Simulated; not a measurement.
**Molecular dynamics of C$_{2}$H$_{4}$B, charge +1**

The input (input.yaml):

```yaml
crystal:
  periodic: [false, false, false]
  atoms:
    - { symbol: B, position_ang: [-0.910145, -0.931009, -0.136818] }
    - { symbol: C, position_ang: [0.154327, 0.391069, -0.60164] }
    - { symbol: C, position_ang: [0.32507, 0.039246, 0.656833] }
    - { symbol: H, position_ang: [-0.908566, 0.073742, -1.121593] }
    - { symbol: H, position_ang: [0.782007, 0.879674, -1.353024] }
    - { symbol: H, position_ang: [1.151891, 0.118308, 1.369209] }
    - { symbol: H, position_ang: [-0.594584, -0.571039, 1.187034] }
total_charge: 1
basis:
  gaussian: { orbitals: def2-SVPD }
hamiltonian:
  xc: pbe0
  dispersion: d4
md:
  timestep: 0.5
  n_steps: 200
  ensemble: nve
  temperature: 300.0
  initial_velocities: maxwell_boltzmann
  seed: 8769
```

Run as:

```bash
$ dft run input.yaml --threads 2 --pin off --max-ram 3072MiB --backend cpu --events-out ev --progress --plain --runs-dir out
```

It starts at the highest image of a converged band. Of that band: Neighbouring images differ by up to 1.6 eV, so the band resolves the path poorly. A vibrational analysis at the climbing image gives one clearly imaginary mode, 798i cm⁻¹: a first-order saddle point.

Output, in part (step lines, the closing report, with atoms numbered from 0):

```
md step     0: t =     0.00 fs  T =   300.0 K  F+E_penalty+E_count = -2796.00446669 eV  E_kin = 0.193890 eV  conserved = -2795.81057669 eV  (27 SCF iters)
md step     1: t =     0.50 fs  T =   292.3 K  F+E_penalty+E_count = -2795.99947592 eV  E_kin = 0.188882 eV  conserved = -2795.81059381 eV  (32 SCF iters)
md step     2: t =     1.00 fs  T =   269.8 K  F+E_penalty+E_count = -2795.98485032 eV  E_kin = 0.174366 eV  conserved = -2795.81048445 eV  (32 SCF iters)
md step     3: t =     1.50 fs  T =   235.8 K  F+E_penalty+E_count = -2795.96265251 eV  E_kin = 0.152395 eV  conserved = -2795.81025774 eV  (32 SCF iters)
md step     4: t =     2.00 fs  T =   196.2 K  F+E_penalty+E_count = -2795.93675587 eV  E_kin = 0.126803 eV  conserved = -2795.80995242 eV  (31 SCF iters)
md step     5: t =     2.50 fs  T =   158.7 K  F+E_penalty+E_count = -2795.91218592 eV  E_kin = 0.102547 eV  conserved = -2795.80963845 eV  (32 SCF iters)
md step     6: t =     3.00 fs  T =   130.9 K  F+E_penalty+E_count = -2795.89399760 eV  E_kin = 0.084593 eV  conserved = -2795.80940507 eV  (32 SCF iters)
md step     7: t =     3.50 fs  T =   118.5 K  F+E_penalty+E_count = -2795.88589289 eV  E_kin = 0.076562 eV  conserved = -2795.80933095 eV  (32 SCF iters)
[... lines left out ...]
Total energy: -2796.03143542 eV, -102.7522600337 hartree
Atom 0 at    -0.883662    -1.191385    -0.338913 Å, force    -0.485823    -0.298347     0.241013 eV/Å
Atom 1 at     0.020770     0.373652    -0.535617 Å, force    -0.179479     1.937474    -1.082756 eV/Å
Atom 2 at     0.386131     0.204798     0.762176 Å, force     0.631834     0.271482    -0.504580 eV/Å
Atom 3 at    -0.156380     1.446884    -0.929510 Å, force     0.179691    -1.564114     0.544992 eV/Å
Atom 4 at     0.052343    -0.291379    -1.468117 Å, force     0.289895     0.121056     0.719857 eV/Å
Atom 5 at     0.517551    -0.767726     1.278415 Å, force    -0.026697     0.127110    -0.022882 eV/Å
Atom 6 at     0.597067     1.140098     1.326204 Å, force    -0.409422    -0.594660     0.104356 eV/Å
Dipole moment:     0.039696     0.144008    -0.079148 e Å
```

The steps, from the saved trajectory:

| time (fs) | T (K) | potential energy less start (eV) | conserved less start (meV/atom) |
| --- | --- | --- | --- |
| 0.0 | 300 | 0.000 | 0.00 |
| 3.0 | 131 | 0.110 | 0.17 |
| 6.0 | 218 | 0.053 | 0.02 |
| 9.0 | 185 | 0.075 | 0.11 |
| 12.0 | 262 | 0.025 | 0.12 |
| 15.0 | 423 | -0.080 | -0.05 |
| 18.0 | 401 | -0.064 | 0.08 |
| 21.0 | 437 | -0.088 | 0.05 |
| 24.0 | 381 | -0.052 | 0.14 |
| 27.0 | 463 | -0.106 | -0.03 |
| 30.0 | 479 | -0.116 | -0.03 |
| 33.0 | 416 | -0.074 | 0.12 |
| 36.0 | 498 | -0.128 | 0.05 |
| 39.0 | 509 | -0.134 | 0.12 |
| 42.0 | 632 | -0.215 | -0.09 |
| 45.0 | 491 | -0.122 | 0.17 |
| 48.0 | 686 | -0.250 | -0.06 |
| 51.0 | 618 | -0.204 | 0.24 |
| 54.0 | 773 | -0.306 | -0.05 |
| 57.0 | 658 | -0.230 | 0.17 |
| 60.0 | 863 | -0.365 | -0.13 |
| 63.0 | 790 | -0.316 | 0.00 |
| 66.0 | 651 | -0.226 | 0.11 |
| 69.0 | 661 | -0.233 | 0.01 |
| 72.0 | 553 | -0.162 | 0.21 |
| 75.0 | 636 | -0.218 | -0.10 |
| 78.0 | 416 | -0.074 | 0.19 |
| 81.0 | 535 | -0.153 | -0.10 |
| 84.0 | 495 | -0.126 | 0.03 |
| 87.0 | 483 | -0.118 | 0.08 |
| 90.0 | 449 | -0.096 | 0.02 |
| 93.0 | 297 | 0.003 | 0.20 |
| 96.0 | 370 | -0.046 | -0.05 |
| 99.0 | 289 | 0.008 | 0.13 |

All steps were run. The conserved energy stayed within 0.24 meV per atom of its start (net change 0.069 meV per atom), so the integration is sound. The system heated up, since it started high on the potential surface and ran downhill. A run of 0.1 ps of so small a system gives no equilibrium averages. The orbitals stay closed-shell, which can raise the energy where a bond breaks towards radicals; this wasn't checked here. Limits of this set-up: the dipole of an ion depends on the origin.

The step under study would form C2–H4 and break B1–H4. These pairs go: C2–H4 1.23 → 1.16 Å, B1–H4 1.41 → 2.80 Å. In the last frame they stand as after the step (other bonds may differ from the relaxed reactants and products). Also parted: B1–C3 1.76 → 2.18 Å, B1–H7 1.41 → 3.23 Å. It ends as one piece, C2H4B (total charge +1). Pairs count as bonded within 1.25 times the sum of covalent radii (0.12 Å more for H–H).

Last frame:

```xyz
7
Properties=species:S:1:pos:R:3
B -0.884 -1.191 -0.339
C 0.021 0.374 -0.536
C 0.386 0.205 0.762
H -0.156 1.447 -0.929
H 0.052 -0.291 -1.468
H 0.518 -0.768 1.278
H 0.597 1.140 1.326
```

Time of the run: 2.4 min on 2 threads of Intel(R) Xeon(R) Platinum 8488C (Sapphire Rapids), on a shared host, peak memory 0.17 GiB.
